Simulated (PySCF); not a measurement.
Species: C4H5O2 (doublet state).
Z-matrix (Å and degrees, PBE0-D3(BJ)/def2-SVP geometry), rows numbered from 1:
```
O 
C   1  1.2195
C   2  1.4383  1  128.33
C   3  1.4735  2  109.03  1   179.83
O   4  1.4111  3  107.02  2     2.02
C   5  1.4052  4  111.33  3    -3.58
H   3  1.0902  2  124.78  1     0.27
H   4  1.1102  3  112.01  2   122.79
H   4  1.1120  3  111.54  2  -119.03
H   6  1.1047  2  110.28  1    57.25
H   6  1.1064  2  109.75  1   -60.98
```

The species is `[CH]1C(=O)COC1` [radical].

Level of theory: UKS B3LYP, IGLO-III on C O, pcH-1 on H, non-relativistic, mean-field spin-orbit, GIAO (PySCF). Geometry: PBE0-D3(BJ)/def2-SVP; no solvent, vibrations or thermal averaging. No stability test was run, so a lower SCF solution isn't excluded.

**Question.** What is the g tensor, term by term?

**Answer.** 
```csv
Δg (ppt),1,2,3
relativistic mass correction,-0.18,-0.18,-0.18
gauge correction,0.00,0.03,0.04
orbital Zeeman/spin–orbit,0.00,1.88,6.26
total,-0.18,1.74,6.12
```

So g = 2.00214, 2.00406, 2.00844 and g_iso = 2.00488; the tensor is rhombic: the two nearest values differ by 30 % of g3 − g1. Axes: g2 points within 1° of the C3–H7 bond.

**Question.** Average each term over the three axes. Which is largest in size?

**Answer.** The orbital-Zeeman/spin–orbit term 2.72, the mass correction -0.18 and the gauge correction 0.02 ppt, for a total of 2.56 ppt. The orbital-Zeeman/spin–orbit term is the largest in size. The mass correction is the same along every axis, so the anisotropy comes from the other two: their spans along these axes are 0.04 (gauge) and 6.26 ppt (orbital Zeeman/spin–orbit).

**Question.** What are the electron Larmor frequencies g μB B/h along the three axes at 330 mT?

**Answer.** 9.2474, 9.2563, 9.2765 GHz for g1, g2 and g3, a range of 29.1 MHz.

**Question.** What effective moment and Curie constant follow for a powder?

**Answer.** With the mean of g² = 4.0195 and S(S+1) = 0.75: μ_eff = √(⟨g²⟩S(S+1)) = 1.736 μB and χT = 0.12505·⟨g²⟩·S(S+1) = 0.377 cm³ K/mol (cgs; spin-Hamiltonian part alone).

**Question.** In a frozen sample, at which fields do the three g values resonate at 9.5, 34, 94 and 263 GHz (hyperfine left aside), and which band first spreads them over more than twice a line width of 1.0 mT?

**Answer.** 
| band | GHz | B(g3) mT | B(g2) mT | B(g1) mT | spread mT |
| --- | --- | --- | --- | --- | --- |
| X | 9.5 | 337.95 | 338.69 | 339.01 | 1.06 |
| Q | 34.0 | 1209.51 | 1212.15 | 1213.31 | 3.80 |
| W | 94.0 | 3343.94 | 3351.25 | 3354.45 | 10.52 |
| J | 263.0 | 9355.91 | 9376.36 | 9385.34 | 29.43 |

The spread grows in proportion to the frequency. Q band is the first where it exceeds 2.0 mT.

Largest spin populations (Mulliken): C3 (+0.80), O1 (+0.28), C2 (-0.09) and C4 (-0.07). The angles at C3 add up to 360.0°, so it is planar; its axial dipolar tensor and the negative coupling of its proton fit spin in a p orbital normal to that plane.

The HOMO–LUMO gaps are 6.87 eV among the α and 3.30 eV among the β orbitals.

Cost: the PySCF run behind this (11 atoms in its input) took 28 s on one thread (processor not recorded).
